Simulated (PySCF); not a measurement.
# doublet C2H6S+: levels of theory compared

Wanted: a comparison of 5 runs (U-r2SCAN/cc-pVDZ, U-wB97M-V/cc-pVDZ, UB2PLYP/cc-pVDZ, UCAM-B3LYP/cc-pVDZ, UPBE0/cc-pVDZ) of doublet C2H6S+. The job is set up through a Python script.

The calculation is run with PySCF 2.14.0.

1 further run of the same task is left out (set aside as unsound or not needed).

## Step 1: The molecule

C2H6S+ has 9 atoms, charge +1, and is taken as a doublet. SMILES of the parent species: `CSC`. Geometry: relaxed at PBE0-D4/def2-TZVP. That shape belongs to the parent species and isn't relaxed for this state.

Bond lengths: C1–S2 1.795 Å, S2–C3 1.795 Å, C1–H4 1.092 Å, C1–H5 1.090 Å, C1–H6 1.092 Å, C3–H7 1.092 Å, C3–H8 1.090 Å, C3–H9 1.092 Å. Some angles: C1–S2–C3 99.4°, S2–C1–H4 111.2°, S2–C1–H5 107.2°, S2–C1–H6 111.2°, S2–C3–H7 111.2°, S2–C3–H8 107.2°, S2–C3–H9 111.2°, H4–C1–H5 108.7°, H4–C1–H6 109.7°, H5–C1–H6 108.7°.

## Step 2: A single-point energy at U-r2SCAN/cc-pVDZ (run 1)

job.py reads:

```python
from pyscf import gto, dft

system = gto.M(
    atom=[
    ('C', (-0.474900, 1.046900, -0.732500)),
    ('S', (0.826500, -0.185400, -0.836000)),
    ('C', (0.522600, -1.063400, 0.700100)),
    ('H', (-1.461300, 0.579200, -0.706700)),
    ('H', (-0.404700, 1.666000, -1.627400)),
    ('H', (-0.347400, 1.684100, 0.145100)),
    ('H', (-0.474300, -1.508800, 0.710500)),
    ('H', (1.262800, -1.861300, 0.767400)),
    ('H', (0.639300, -0.403800, 1.562500)),
],
    verbose=3,
    charge=1,
    basis='cc-pvdz',
    max_memory=1860,
    spin=1,
)

mf = dft.UKS(system)
mf.xc = 'r2scan'
mf.conv_tol = 1e-10
mf.grids.level = 5
mf.kernel()
if not mf.converged:
    mf = mf.newton().run(mf.mo_coeff, mf.mo_occ)

etot = mf.e_tot
print('Final energy', etot)
```

Started as:

```sh
$ OMP_NUM_THREADS=1 python job.py
```

Standard output:

```text
converged SCF energy = -477.617576201859  <S^2> = 0.75536024  2S+1 = 2.0053531
Final energy -477.6175762018586
```

Wall time 60 s (1 thread of Arm Neoverse V1, shared host); peak memory 0.46 GiB.

## Step 3: A single-point energy at U-wB97M-V/cc-pVDZ (run 2)

run.py reads:

```python
from pyscf import gto, dft

molecule = gto.Mole()
molecule.atom = [
    ('C', (-0.474900, 1.046900, -0.732500)),
    ('S', (0.826500, -0.185400, -0.836000)),
    ('C', (0.522600, -1.063400, 0.700100)),
    ('H', (-1.461300, 0.579200, -0.706700)),
    ('H', (-0.404700, 1.666000, -1.627400)),
    ('H', (-0.347400, 1.684100, 0.145100)),
    ('H', (-0.474300, -1.508800, 0.710500)),
    ('H', (1.262800, -1.861300, 0.767400)),
    ('H', (0.639300, -0.403800, 1.562500)),
]
molecule.spin = 1
molecule.basis = 'cc-pvdz'
molecule.max_memory = 1860
molecule.verbose = 3
molecule.charge = 1
molecule.build()

myscf = dft.UKS(molecule, xc='wb97m-v')
myscf.nlcgrids.level = 1
myscf.grids.level = 5
myscf.conv_tol = 1e-10
myscf.kernel()
if not myscf.converged:
    myscf = myscf.newton().run(myscf.mo_coeff, myscf.mo_occ)

energy = myscf.e_tot
print(f'total energy: {energy:.8f} hartree')
```

Started as:

```sh
$ OMP_NUM_THREADS=1 python run.py
```

Standard output:

```text
converged SCF energy = -477.6100259617  <S^2> = 0.75237133  2S+1 = 2.0023699
total energy: -477.61002596 hartree
```

It took 1.9 min on 1 thread of Arm Neoverse V1, shared host; peak memory 0.46 GiB.

Runs 3 to 4 aren't shown in full; the table further down has their settings and results.

## Step 4: A single-point energy at UPBE0/cc-pVDZ (run 5)

geometry.xyz reads:

```xyz
9

C     -0.474900     1.046900    -0.732500
S      0.826500    -0.185400    -0.836000
C      0.522600    -1.063400     0.700100
H     -1.461300     0.579200    -0.706700
H     -0.404700     1.666000    -1.627400
H     -0.347400     1.684100     0.145100
H     -0.474300    -1.508800     0.710500
H      1.262800    -1.861300     0.767400
H      0.639300    -0.403800     1.562500
```

input.py reads:

```python
from pyscf import gto, dft

mol = gto.M(
    atom='geometry.xyz',
    basis='cc-pvdz',
    max_memory=1860,
    spin=1,
    verbose=4,
    charge=1,
)

mf = dft.UKS(mol, xc='pbe0')
mf.conv_tol = 1e-10
mf.grids.level = 5
mf.kernel()
if not mf.converged:
    mf = mf.newton().run(mf.mo_coeff, mf.mo_occ)

e_tot = mf.e_tot
print(f'total energy: {e_tot:.8f} hartree')
```

Started as:

```sh
$ OMP_NUM_THREADS=1 python input.py
```

Standard output:

```text
PySCF version 2.14.0

[... 57 lines left out ...]
WARN: HOMO -0.265119537383623 >= LUMO -0.265119537383622
[... 46 lines left out ...]
converged SCF energy = -477.457918881152  <S^2> = 0.75432629  2S+1 = 2.0043216
total energy: -477.45791888 hartree
```

Run time: 28 s. Hardware: 1 thread of Arm Neoverse V1, shared host; peak memory 0.4 GiB.

## Step 5: The series

```
run               level  nlc grid  frozen core orbitals  energy (Eh)  HOMO energy (eV)  LUMO energy (eV)   ⟨S²⟩  wall time
  1    U-r2SCAN/cc-pVDZ         –                     –  -477.617576            -13.90            -11.67  0.755       60 s
  2   U-wB97M-V/cc-pVDZ         1                     –  -477.610026            -16.93             -8.90  0.752    1.9 min
  3     UB2PLYP/cc-pVDZ         –                     7  -477.455640            -16.26             -9.33  0.757       30 s
  4  UCAM-B3LYP/cc-pVDZ         –                     –  -477.648236            -16.29             -9.77  0.754       36 s
  5       UPBE0/cc-pVDZ         –                     –  -477.457919            -14.94            -10.92  0.754       28 s
```

## Step 6: Results

| quantity | value |
| --- | --- |
| run 5: total energy | -477.45792 Eh |
| run 5: HOMO energy (highest over α and β) | -14.94 eV |
| run 5: LUMO energy (lowest over α and β) | -10.92 eV |
| run 5: ⟨S²⟩ | 0.754 |

**Reading.** Totals of different functionals can't be ranked against each other. All runs together took 4.5 min, the longest 1.9 min.
